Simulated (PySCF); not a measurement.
Gas-phase reaction: 2 (CH3)2SiF2 ⇌ 2 H2CSiH2 + CHF + 2 F + CH3F

Energies from PySCF, thermal terms from the rigid-rotor harmonic-oscillator model, ideal gas at 1 bar. † marks an energy on the PBE0/def2-TZVP geometry and frequencies; other levels use their own. Open shells (unrestricted): F (multiplicity 2, electronic degeneracy 6); the rest are closed-shell singlets. Spin-orbit splitting is ignored; it lowers the true energy and changes the entropy of F. H2CSiH2, CHF: computed as isolated molecules; such fragments, hydroxides, amides, oligomers or adducts are transient or little studied in the gas. The harmonic model lacks anharmonicity and excited electronic states, which grow with temperature; levels with a mode under 35 cm⁻¹ are left out. Internal rotation in (CH3)2SiF2 is treated as a harmonic vibration of one conformer, which makes the entropy rough.

ΔH° and ΔS° at 298 K: BLYP/def2-TZVP† 2169 kJ, 581 J/K; M06-2X/def2-TZVP† 2318 kJ, 581 J/K; PBE/def2-SVP 2229 kJ, 576 J/K.

With the heat capacities included, give log10 K (1 bar) at 1400, 1600, 1800, 2000, 2500 K from BLYP/def2-TZVP†, M06-2X/def2-TZVP†, PBE/def2-SVP.


```json
[
 {"T (K)": "1400", "BLYP/def2-TZVP†": "-51.1", "M06-2X/def2-TZVP†": "-56.6", "PBE/def2-SVP": "-53.5"},
 {"T (K)": "1600", "BLYP/def2-TZVP†": "-41.1", "M06-2X/def2-TZVP†": "-45.9", "PBE/def2-SVP": "-43.3"},
 {"T (K)": "1800", "BLYP/def2-TZVP†": "-33.3", "M06-2X/def2-TZVP†": "-37.6", "PBE/def2-SVP": "-35.3"},
 {"T (K)": "2000", "BLYP/def2-TZVP†": "-27.1", "M06-2X/def2-TZVP†": "-31.0", "PBE/def2-SVP": "-28.9"},
 {"T (K)": "2500", "BLYP/def2-TZVP†": "-16.1", "M06-2X/def2-TZVP†": "-19.2", "PBE/def2-SVP": "-17.6"}
]
```
